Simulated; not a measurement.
Cost and result for the atomization energy of C₃H₅ClO, SMILES `C=C(Cl)OC` (10 atoms, 9 bonds).

Z-matrix (Å, degrees):
```
C
O 1 1.420
H 1 1.088 2 105.9
H 1 1.092 2 111.1 3 -119.1
H 1 1.094 2 110.6 3 118.9
C 2 1.336 1 117.3 3 -176.7
Cl 6 1.746 2 115.6 1 -52.9
C 6 1.324 2 123.4 1 131.0
H 8 1.082 6 119.0 2 -4.9
H 8 1.079 6 121.1 2 173.6
```

The species carries charge 0 and has multiplicity 1. Geometry: relaxed with PBE0-D4/def2-TZVP. It is one conformer, not always the lowest. Program: an electronic-structure code. All runs use 4 threads of an Arm Neoverse V2 on a shared host. Times are those of one run each, without the atoms' runs, and a repeat can differ threefold. Electronic energies, without spin–orbit coupling; frozen cores. CCSD(T)/CBS adds CCSD(T) − MP2 in def2-TZVPP to the MP2 limit, and its time is that of the two runs behind it. T1 = 0.011. B3LYP takes the VWN-RPA correlation (the form of Gaussian; ORCA's B3LYP/G).

CCSD(T)/CBS is a level of theory with its own doubt, some kJ/mol a heavy atom from the limit and from the frozen cores, so smaller differences don't rank the functionals.

```tsv
level	functions	wall time	atomization (kJ/mol)	difference from CCSD(T)/CBS	per bond
PBE-D4/def2-TZVPP (with forces)	236	1.9 s	4027.5	137.4	15.3
PBE0-D4/def2-TZVPP	236	2.1 s	3930.3	40.2	4.5
B3LYP-D4/def2-TZVPP (with forces)	236	3.3 s	3893.5	3.4	0.4
r2SCAN-D4/def2-TZVPP (with forces)	236	3.8 s	3918.6	28.5	3.2
B2PLYP/def2-TZVPP	236	4.1 s	3854.3	-35.8	-4.0
ωB97X-V/def2-TZVPP	236	5.5 s	3897.6	7.5	0.8
ωB97M-V/def2-TZVPP (with forces)	236	8.5 s	3909.3	19.2	2.1
MP2/def2-QZVPP	448	16 s	3938.2	48.1	5.3
CCSD(T)/def2-TZVPP	236	100 s	3788.5	-101.6	-11.3
CCSD(T)/CBS(def2)	–	120 s	3890.1	0.0	0.0
```

In def2-TZVPP, CCSD(T) changes the Hartree–Fock value by +1019.5 kJ/mol (the triples alone add +72.2 kJ/mol) and MP2 changes it by +1109.5 kJ/mol; breaking electron pairs costs correlation energy, which Hartree–Fock lacks. The D4 term adds +31.4 kJ/mol with B3LYP and +16.4 kJ/mol with PBE0; it sums over pairs of atoms, weighted by their polarisabilities, and B3LYP, whose exchange is more repulsive, gets the larger term. From PBE to PBE0 (25 % exact exchange), in def2-TZVPP and without D4, the atomization energy moves by −94.1 kJ/mol: exact exchange takes away binding that semilocal exchange gives to molecules.
